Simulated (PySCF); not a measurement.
Ranking problems on computed properties.

All species are isolated and taken at one optimised geometry, non-relativistic unless stated; the electronic structure was computed with PySCF and density fitting.

The conformers computed, where there is a choice (atom-mapped SMILES and torsion angles):
- `[CH3:1][O:2][c:3]1[cH:4][cH:5][cH:6][s:7]1`: C1–O2–C3–C4 -179°
- `[CH3:1][C:2](=[O:3])[CH2:4][C:5]([F:6])([F:7])[F:8]`: C1–C2–C4–C5 -50°, C2–C4–C5–F6 -52°
- `[CH3:1][S:2][c:3]1[cH:4][cH:5][o:6][cH:7]1`: C1–S2–C3–C4 -179°
- `[OH:1][B:2]([F:3])[F:4]`: H–O1–B2–F3 0°
- `[SH:1][CH2:2][c:3]1[cH:4][cH:5][cH:6][o:7]1`: S1–C2–C3–C4 -106°, H–S1–C2–C3 -62°
- `[CH3:1][O:2][c:3]1[cH:4][cH:5][s:6][cH:7]1`: C1–O2–C3–C4 179°

(1) Rank by HOMO–LUMO gap, lowest first (B97-2/pcSseg-2 at PBE0-D3(BJ)/def2-TZVP geometries).
A. `CC(=O)CC(F)(F)F`
B. `OB(F)F`
C. `CSC1=COC=C1`
D. `COc1cccs1`
E. `SCc1ccco1`

(2) Give the two extremes of that set in kcal/mol.

(3) Rank by smallest rotational constant, lowest first (PBE0-D3(BJ)/def2-TZVP).
A. `c1cc(oc1)CS`
B. `OB(F)F`
C. `O=C(C)C#C`
D. `c1ccoc1`
E. `COc1ccsc1`
F. `COc1cccs1`

(4) By how much do the two ends of that ranking differ?

(5) Rank by dipole moment, highest first (B97-2/pcSseg-2 at PBE0-D3(BJ)/def2-TZVP geometries).
A. `o1cccc1CS`
B. `CN=C=S`
C. `C#CC(C)=O`
D. `CSC1=COC=C1`
E. `c1c(scc1)OC`

(6) Rank by HOMO energy, lowest first (B97-2/pcSseg-2 at PBE0-D3(BJ)/def2-TZVP geometries).
A. `C#CC(C)=O`
B. `CN=C=S`
C. `c1coc(c1)CS`
D. `OB(F)F`
E. `COc1cccs1`
F. `COc1ccsc1`

## Answers

(1) D (5.76 eV), C (5.90 eV), E (6.02 eV), A (6.47 eV), B (10.68 eV).

(2) `COc1cccs1`: 133 kcal/mol; `OB(F)F`: 246 kcal/mol.

(3) A (1.186 GHz), E (1.254 GHz), F (1.403 GHz), C (2.973 GHz), D (4.739 GHz), B (5.099 GHz).

(4) By 3.913 GHz, between `OB(F)F` and `SCc1ccco1`.

(5) B (3.63 D), C (3.11 D), A (1.58 D), E (1.06 D), D (0.90 D).

(6) D (-10.47 eV), A (-7.61 eV), B (-6.83 eV), C (-6.28 eV), F (-6.06 eV), E (-5.79 eV).

Wall-clock times with 5 to 13 atoms in the input: B97-2/pcSseg-2 NMR shielding (8 runs), 4 to 60 s each; PBE0-D3(BJ)/def2-TZVP geometry optimisation (6 runs), 18 s to 6 min each. They ran on one thread of various Arm Neoverse and Intel Xeon processors. This isn't a like-for-like benchmark. The hosts were shared, so the times are rough.
